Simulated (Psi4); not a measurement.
# FNO-CCSD(T)/def2-TZVP (density fitting, density fitting for correlation, counterpoise cp, fragments set) run of BH2Cl (SMILES Cl.[BH])


Program for the calculation: Psi4 1.11.

1 further run of the same task is left out (set aside as unsound or not needed). Runs told in other sessions of the task aren't counted.

## 1. The system as given

BH2Cl: 4 atoms, total charge 0, spin state singlet. As SMILES, `Cl.[BH]`.

Bond lengths: Cl1–H2 1.279 Å, B3–H4 1.232 Å.

## 2. The interaction energy at FNO-CCSD(T)/def2-TZVP (density fitting, density fitting for correlation, counterpoise cp, fragments set)

input.inp reads:

```
memory 1600 MB

molecule molecule1 {
  0 1
  Cl     0.546000    -0.178500     0.280800
  H     -0.546000     0.178500    -0.280800
  --
  0 1
  B     -3.105260    -1.598780    -0.370950
  H     -2.811080    -2.274740    -1.358540
  units angstrom
  symmetry c1
  no_reorient
  no_com
}

set basis def2-TZVP
set freeze_core true
set cc_type df
set scf_type df

energy("fno-ccsd(t)", bsse_type='cp')
```

Run with:

```
$ psi4 input.inp input.out -n 1
```

input.out:

```text
[...]
  Running in c1 symmetry.
[...]
  Nuclear repulsion =    2.146946177550045
[...]
  Multiplicity = 1
[...]
  Nalpha       = 3
  Nbeta        = 3
[...]
    Number of basis functions: 80
[...]
   @DF-RHF iter   1:   -25.12471702999682   -6.62913e-01   8.82935e-04 ADIIS/DIIS
[...]
      * MP2 total energy:                   -25.200711488473
[...]
      * CCSD total energy:                  -25.226530540748
[...]
      * CCSD(T) total energy                -460.324474654378
[...]
   @DF-RHF iter  11:  -485.22779097680819   -8.86757e-12   6.14335e-09 DIIS
[...]
    Orbital Energies [Eh]
    ---------------------
    Doubly Occupied:
       1A   -104.845805     2A    -10.573833     3A     -8.040985
       4A     -8.039183     5A     -8.039168     6A     -7.692733
       7A     -1.115952     8A     -0.656357     9A     -0.624769
      10A     -0.476408    11A     -0.475806    12A     -0.355355
[...]
  @DF-RHF Final Energy:  -485.22779097680819
   => Energetics <=
    Nuclear Repulsion Energy =             23.6067286171399786
    One-Electron Energy =                -715.7963317468557989
    Two-Electron Energy =                 206.9618121529076120
    Total Energy =                       -485.2277909768081940
[...]
 Multipole Moments:
 ------------------------------------------------------------------------------------
     Multipole            Electronic (a.u.)      Nuclear  (a.u.)        Total (a.u.)
 ------------------------------------------------------------------------------------
 L = 1.  Multiply by 2.5417464519 to convert [e a0] to [Debye]
 Dipole X            :         17.8591476          -18.1439786           -0.2848311
 Dipole Y            :         24.5273352          -24.8019751           -0.2746399
 Dipole Z            :         -3.1533634            2.4179235           -0.7354399
 Magnitude           :                                                    0.8351214
[...]
      * MP2 total energy:                  -485.495838701047
[...]
      * CCSD total energy:                 -485.543402932711
[...]
      * CCSD(T) total energy                -485.553085573946
[...]
```

Run time: 12 s. Hardware: 1 thread of INTEL XEON PLATINUM 8581C at 2.10GHz (Emerald Rapids), shared host; peak memory 0.26 GiB.

## 3. What came out

At FNO-CCSD(T)/def2-TZVP (density fitting, density fitting for correlation, counterpoise cp, fragments set):

| quantity | value |
| --- | --- |
| interaction energy | -0.31 kJ/mol |
